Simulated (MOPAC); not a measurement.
# CH5O+ (SMILES C[OH2+]): PM6-ORG

Aim: the adiabatic ionisation energy of CH5O+ at PM6-ORG, from 2 runs. 

The calculation is run with MOPAC 23.2.5.

5 further runs of the same task are left out: 5 set aside as unsound or not needed.

### 1 The system as given

The species is CH5O+ (7 atoms), meant as a singlet with charge +1. SMILES: `C[OH2+]`. All atoms were displaced at random from a relaxed shape. The run starts from this shape.

Bond lengths: C1–O2 1.513 Å, C1–H3 1.080 Å, C1–H4 1.119 Å, C1–H5 1.075 Å, O2–H6 0.980 Å, O2–H7 0.978 Å. Angles: C1–O2–H6 115.8°, C1–O2–H7 114.3°, O2–C1–H3 105.2°, O2–C1–H4 102.2°, O2–C1–H5 107.0°, H6–O2–H7 111.3°, H3–C1–H4 111.3°, H3–C1–H5 114.9°, H4–C1–H5 114.8°.

### 2 A structure relaxation at PM6-ORG

Input file calc.mop:

```
PM6-ORG DISP GNORM=0.02 CHARGE=1 GRADIENTS BONDS CYCLES=300 AUX(PRECISION=6) T=10M THREADS=1
CH5O, PM6-ORG

C     -0.303619    -0.463398    -0.351266
O      0.309222     0.511609     0.629408
H     -0.007819    -1.441470    -0.001741
H     -1.399342    -0.291623    -0.201093
H      0.064136    -0.201391    -1.326962
H      0.041328     1.448476     0.522437
H      1.279262     0.428951     0.727291
```

Command:

```bash
$ mopac calc.mop
```

calc.out:

```text
MOPAC v23.2.5
PM6-ORG CALCULATION RESULTS
[...]
 *  GNORM      - EXIT WHEN GRADIENT NORM DROPS BELOW 0.020
[...]
           Empirical Formula: C H5 O  =     7 atoms
      MOLECULAR POINT GROUP   :   Cs
[...]
 CYCLE:     1 TIME:   0.008 TIME LEFT: 10.00M  GRAD.:    45.954 HEAT:  152.2828
[...]
 CYCLE:    25 TIME:   0.000 TIME LEFT: 10.00M  GRAD.:     0.012 HEAT:  151.2496
[...]
     SCF FIELD WAS ACHIEVED
[...]
                              SUM =        151.24962 KCAL/MOL = FINAL HEAT OF FORMATION
          TOTAL ENERGY            =       -481.96550 EV
          ELECTRONIC ENERGY       =      -1176.92911 EV
          CORE-CORE REPULSION     =        694.96360 EV
          COSMO AREA              =         70.67 SQUARE ANGSTROMS
          COSMO VOLUME            =         51.24 CUBIC ANGSTROMS
          GRADIENT NORM           =          0.01238          =       0.00468 PER ATOM
          IONIZATION POTENTIAL    =         20.251117 EV
          HOMO LUMO ENERGIES (EV) =        -20.251 -7.079
          NO. OF FILLED LEVELS    =          7
          MOLECULAR WEIGHT        =         33.0499         POINT GROUP:  Cs
[...]
                             CARTESIAN COORDINATES
   1    C       -0.316887052    -0.461755284    -0.352892057
   2    O        0.312399323     0.511005722     0.639170513
   3    H        0.026098535    -1.448349893     0.024460814
   4    H       -1.403672176    -0.280603940    -0.213293654
   5    H        0.068940279    -0.193444595    -1.355455533
   6    H        0.050001109     1.429325390     0.513491518
   7    H        1.269340481     0.432748843     0.717446149
           Empirical Formula: C H5 O  =     7 atoms
      MOLECULAR POINT GROUP   :   Cs
[...]
              NET ATOMIC CHARGES AND DIPOLE CONTRIBUTIONS
  ATOM NO.   TYPE          CHARGE      No. of ELECS.   s-Pop       p-Pop
    1          C           0.267193        3.7328     1.05723     2.67558
    2          O          -0.405582        6.4056     1.78718     4.61841
    3          H           0.104990        0.8950     0.89501
    4          H           0.105002        0.8950     0.89500
    5          H           0.087181        0.9128     0.91282
    6          H           0.420604        0.5794     0.57940
    7          H           0.420613        0.5794     0.57939
 DIPOLE           X         Y         Z       TOTAL
 POINT-CHG.     0.809     0.848    -0.698     1.364
 HYBRID         0.383     0.499     0.147     0.646
 SUM            1.192     1.346    -0.551     1.881
[...]
 * JOB ENDED NORMALLY *
[...]
```

Wall time 0.08 s (1 thread of Arm Neoverse N1, shared host).

The path in brief:

```tsv
step	energy from the first frame kept (eV)	largest force (eV/Å)
0	0.0000	1.1973
1	-0.0334	0.6607
2	-0.0401	0.3207
3	-0.0408	0.4444
4	-0.0437	0.0854
5	-0.0442	0.0579
6	-0.0446	0.0645
7	-0.0447	0.0266
8	-0.0448	0.0180
9	-0.0448	0.0098
10	-0.0448	0.0039
11	-0.0448	0.0023
12	-0.0448	0.0016
13	-0.0448	0.0014
14	-0.0448	0.0015
15	-0.0448	0.0026
16	-0.0448	0.0037
17	-0.0448	0.0044
18	-0.0448	0.0045
19	-0.0448	0.0031
20	-0.0448	0.0032
21	-0.0448	0.0023
22	-0.0448	0.0011
23	-0.0448	0.0007
24	-0.0448	0.0003
```

After the run. Bond lengths: C1–O2 1.525 Å, C1–H3 1.111 Å, C1–H4 1.111 Å, C1–H5 1.107 Å, O2–H6 0.963 Å, O2–H7 0.963 Å. Angles: C1–O2–H6 114.3°, C1–O2–H7 114.3°, O2–C1–H3 102.6°, O2–C1–H4 102.6°, O2–C1–H5 106.9°, H6–O2–H7 111.0°, H3–C1–H4 113.9°, H3–C1–H5 114.5°, H4–C1–H5 114.5°.

### 3 Doublet [CH5O]2+: a structure relaxation at PM6-ORG

Input file input.mop:

```
GNORM=0.05 UHF DOUBLET DISP CHARGE=2 CYCLES=300 PM6-ORG AUX(PRECISION=6) THREADS=1
optimise of CH5O

C     -0.316887 +1    -0.461755 +1    -0.352892 +1
O      0.312399 +1     0.511006 +1     0.639171 +1
H      0.026099 +1    -1.448350 +1     0.024461 +1
H     -1.403672 +1    -0.280604 +1    -0.213294 +1
H      0.068940 +1    -0.193445 +1    -1.355456 +1
H      0.050001 +1     1.429325 +1     0.513492 +1
H      1.269340 +1     0.432749 +1     0.717446 +1
```

Command:

```bash
$ mopac input.mop
```

input.out:

```text
MOPAC v23.2.5
PM6-ORG CALCULATION RESULTS
[...]
 *  GNORM      - EXIT WHEN GRADIENT NORM DROPS BELOW 0.050
[...]
           Empirical Formula: C H5 O  =     7 atoms
      MOLECULAR POINT GROUP   :   Cs
[...]
 CYCLE:     1 TIME:   0.008 TIME LEFT:  2.00D  GRAD.:   179.902 HEAT:  613.9295
[...]
 CYCLE:    48 TIME:   0.000 TIME LEFT:  2.00D  GRAD.:     0.018 HEAT:  575.9762
[...]
     SCF FIELD WAS ACHIEVED
[...]
                              SUM =        575.97619 KCAL/MOL = FINAL HEAT OF FORMATION
          TOTAL ENERGY            =       -463.75437 EV
          ELECTRONIC ENERGY       =      -1161.81240 EV
          CORE-CORE REPULSION     =        698.05803 EV
          COSMO AREA              =         71.23 SQUARE ANGSTROMS
          COSMO VOLUME            =         51.48 CUBIC ANGSTROMS
          GRADIENT NORM           =          0.01842          =       0.00696 PER ATOM
          IONIZATION POTENTIAL    =         26.219861 EV
          ALPHA SOMO LUMO (EV)    =        -26.220-14.746
          BETA  SOMO LUMO (EV)    =        -29.050-16.505
          NO. OF ALPHA ELECTRONS  =          7
          NO. OF BETA  ELECTRONS  =          6
          MOLECULAR WEIGHT        =         33.0499         POINT GROUP:  Cs
[...]
                             CARTESIAN COORDINATES
   1    C       -0.356485403    -0.338566112    -0.268271824
   2    O        0.342714746     0.523665623     0.517000256
   3    H        0.041512855    -1.527337092    -0.187890268
   4    H       -1.464012891    -0.084010217    -0.292543053
   5    H        0.259042163    -0.684531710    -1.307481039
   6    H       -0.119069674     1.265418192     0.985449976
   7    H        1.309147847     0.494439206     0.683752680
           Empirical Formula: C H5 O  =     7 atoms
      MOLECULAR POINT GROUP   :   Cs
[...]
              NET ATOMIC CHARGES AND DIPOLE CONTRIBUTIONS
  ATOM NO.   TYPE          CHARGE      No. of ELECS.   s-Pop       p-Pop
    1          C           0.387843        3.6122     1.09802     2.51414
    2          O          -0.322233        6.3222     1.70510     4.61714
    3          H           0.331196        0.6688     0.66880
    4          H           0.240547        0.7595     0.75945
    5          H           0.331356        0.6686     0.66864
    6          H           0.524734        0.4753     0.47527
    7          H           0.506556        0.4934     0.49344
 DIPOLE           X         Y         Z       TOTAL
 POINT-CHG.     0.120    -1.761    -1.303     2.194
 HYBRID         0.710     0.241     0.320     0.815
 SUM            0.831    -1.520    -0.984     1.992
[...]
                    (S**2)  =    0.753268
[...]
 * JOB ENDED NORMALLY *
[...]
```

Wall time 0.14 s (1 thread of Arm Neoverse N1, shared host).

The path in brief:

```tsv
step	energy from the first frame kept (eV)	largest force (eV/Å)
0	0.0000	5.3890
2	-1.1407	2.0817
4	-1.2598	0.5315
6	-1.2943	0.2949
8	-1.3168	0.2541
10	-1.3600	0.8433
12	-1.4014	0.4319
14	-1.4149	0.4292
16	-1.4701	0.3682
18	-1.4860	0.3038
20	-1.5135	0.4870
22	-1.5231	0.3210
24	-1.5286	0.2711
26	-1.5428	0.6916
28	-1.5677	0.2427
30	-1.6095	0.2402
32	-1.6255	0.1511
34	-1.6341	0.0914
36	-1.6410	0.1011
38	-1.6442	0.2209
40	-1.6455	0.0367
42	-1.6458	0.0175
44	-1.6458	0.0071
46	-1.6458	0.0017
47	-1.6458	0.0006
```

After the run. Bond lengths: C1–O2 1.360 Å, C1–H3 1.256 Å, C1–H4 1.137 Å, C1–H5 1.256 Å, O2–H6 0.991 Å, O2–H7 0.981 Å. Angles: C1–O2–H6 120.5°, C1–O2–H7 125.9°, O2–C1–H3 113.6°, O2–C1–H4 111.8°, O2–C1–H5 113.6°, H6–O2–H7 113.6°, H3–C1–H4 121.5°, H3–C1–H5 68.7°, H4–C1–H5 121.4°.

### 4 Outcome

Level: PM6-ORG.

| quantity | value |
| --- | --- |
| run 1, PM6-ORG: total energy at the end | -17.71191 Eh |
| run 1, PM6-ORG: HOMO energy | -20.25 eV |
| run 1, PM6-ORG: LUMO energy | -7.08 eV |
| run 1, PM6-ORG: HOMO–LUMO gap | 13.17 eV |
| run 1, PM6-ORG: dispersion energy | -34.30 kJ/mol |
| run 1, PM6-ORG: heat of formation | 151.2 kcal/mol |
| doublet [CH5O]2+: total energy at the end | -17.04266 Eh |
| doublet [CH5O]2+: HOMO energy (over α and β) | -26.22 eV |
| doublet [CH5O]2+: dispersion energy | -29.54 kJ/mol |
| doublet [CH5O]2+: heat of formation | 576.0 kcal/mol |
| doublet [CH5O]2+: ⟨S²⟩ | 0.753 |
| adiabatic ionisation energy (to the doublet dication, no zero-point term) | 18.418 eV |

What this shows: The adiabatic ionisation energy (to the doublet dication, no zero-point term) is 18.42 eV (425 kcal/mol). The optimisation (run 1, PM6-ORG) took 24 steps and changed the energy by -0.045 eV. The optimisation (doublet [CH5O]2+) took 47 steps and changed the energy by -1.646 eV.
